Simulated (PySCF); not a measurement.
Molecule: `ClCCC`, C3H7Cl.

Molfile (atoms numbered from 1):
```
C3H7Cl
     RDKit          3D

 11 10  0  0  0  0  0  0  0  0999 V2000
   -1.2645    0.2488    0.0978 C   0  0  0  0  0  0  0  0  0  0  0  0
   -0.0409   -0.6400   -0.0449 C   0  0  0  0  0  0  0  0  0  0  0  0
    1.2781    0.0956    0.0684 C   0  0  0  0  0  0  0  0  0  0  0  0
    1.4956    1.3037   -1.2403 Cl  0  0  0  0  0  0  0  0  0  0  0  0
   -1.2784    0.7560    1.0759 H   0  0  0  0  0  0  0  0  0  0  0  0
   -2.1924   -0.3352    0.0092 H   0  0  0  0  0  0  0  0  0  0  0  0
   -1.2739    1.0246   -0.6820 H   0  0  0  0  0  0  0  0  0  0  0  0
   -0.0663   -1.1742   -1.0092 H   0  0  0  0  0  0  0  0  0  0  0  0
   -0.0422   -1.4178    0.7397 H   0  0  0  0  0  0  0  0  0  0  0  0
    1.3527    0.6470    1.0173 H   0  0  0  0  0  0  0  0  0  0  0  0
    2.1303   -0.5939   -0.0009 H   0  0  0  0  0  0  0  0  0  0  0  0
  1  2  1  0
  2  3  1  0
  3  4  1  0
  1  5  1  0
  1  6  1  0
  1  7  1  0
  2  8  1  0
  2  9  1  0
  3 10  1  0
  3 11  1  0
M  END
```

Spin–spin couplings on one PBE0-D3(BJ)/def2-SVP geometry, PySCF, gas phase, non-relativistic, equivalent pairs averaged (without the spin–dipole term); isotopes 13C, 1H; basis pcJ-1.

How do the couplings (Hz) change with the functional? Times are CPU seconds on shared hosts with different chips, so compare them loosely; the GGAs took longer than the global hybrids here, which isn't the general rule, and the cause wasn't traced.

Results:


```tsv
functional	functions	1J(C3,H10)	1J(C1,H5)	1J(C2,H8)	1J(C2,C3)	1J(C1,C2)	2J(H8,H9)	2J(H5,H6)	core-s
HF	182	189.8	160.6	160.2	68.4	64.9	-31.1	-29.0	10
LDA	182	118.9	101.3	100.1	21.0	22.8	-10.3	-8.7	16
PBE	182	141.5	121.6	120.3	30.9	32.1	-14.3	-12.5	20
KT2	182	150.4	127.7	126.1	21.8	23.6	-19.5	-17.2	21
B3LYP	182	155.1	133.4	131.8	37.6	38.3	-15.9	-14.0	13
PBE0	182	146.9	125.6	124.6	36.2	36.5	-16.4	-14.6	17
B97-2	182	140.0	120.1	118.5	35.5	36.0	-14.5	-12.6	17
BHandHLYP	182	167.3	143.3	142.0	47.0	46.3	-19.3	-17.3	14
CAM-B3LYP	182	152.7	130.7	129.4	37.8	38.0	-16.3	-14.3	23
```

Hardware used for the timed runs behind this: one thread of Arm Neoverse V1 (where recorded). Some machines were shared with other jobs.
